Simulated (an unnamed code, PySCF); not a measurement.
Wanted: the gas-phase enthalpy of formation of NCCN [ethane-1,2-diamine] at 298 K. Reaction (SMILES): NCCN + 2 C (CH4) -> CC (C2H6) [ethane] + 2 CN (CH5N); bond separation energy.

Each molecule is optimised on its own at B3LYP-D3(BJ)/def2-TZVP (unnamed code), one conformer each, not searched for the lowest. Valence correlation only, unless marked. UHF or UKS for open shells. Spin-orbit coupling is left out. Non-relativistic. Basis-set limits of correlation are two-point, X^-3; Hartree-Fock from the larger set. [CCSD(T)-MP2]/basis is that difference in the basis named. Thermal terms are rigid-rotor harmonic-oscillator values from B3LYP-D3(BJ) frequencies (unnamed code or PySCF) at 298.15 K and 1 atm. 1 Eh = 627.5095 kcal/mol. PBE is always shown; the other two functionals were drawn at random. The atomisation route leaves out scalar relativity and anharmonic zero-point terms, the atoms' spin-orbit terms, and in the frozen-core level the core correlation. Atomic data: G2/97 table in ASE.

Tabulated enthalpies of formation of the partners: C (CH4) -17.8 kcal/mol, ATcT 1.112; CC (C2H6) -20.0 kcal/mol, ATcT 1.112; CN (CH5N) -5.0 kcal/mol, ATcT 1.112. G2/97 and CRC values are older and not checked against later work.

```tsv
level	computed ΔH of the reaction (kcal/mol)	ΔHf by atomisation and measured atoms (kcal/mol)
PBE/def2-TZVPD (unnamed code)	7.0	-22.1
B3LYP-D3(BJ)/def2-TZVPD (unnamed code + dftd3)	7.7	-8.1
PBE0-D4/def2-TZVPD (unnamed code + dftd4)	7.7	-5.7
RI-MP2/CBS(cc-pVTZ,cc-pVQZ)+[CCSD(T)-MP2]/cc-pVTZ (unnamed code)	8.7	-3.0
```

Derive ΔHf from the reaction at each level, and compare how far the levels part by the two routes.


The partners sum to 5.6 kcal/mol (products minus other reactants), so ΔHf = (5.6 - ΔH):
- PBE/def2-TZVPD: -1.4; errors +2.9 by the reaction, -17.8 by atomisation
- B3LYP-D3(BJ)/def2-TZVPD: -2.1; errors +2.2 by the reaction, -3.8 by atomisation
- PBE0-D4/def2-TZVPD: -2.1; errors +2.2 by the reaction, -1.4 by atomisation
- RI-MP2/CBS(cc-pVTZ,cc-pVQZ)+[CCSD(T)-MP2]/cc-pVTZ: -3.1; errors +1.2 by the reaction, +1.3 by atomisation
All levels span 1.7 kcal/mol by the reaction and 19.1 by atomisation; without PBE they span 1.0 and 5.1. The errors are against the measured -4.3 kcal/mol (CRC Handbook).
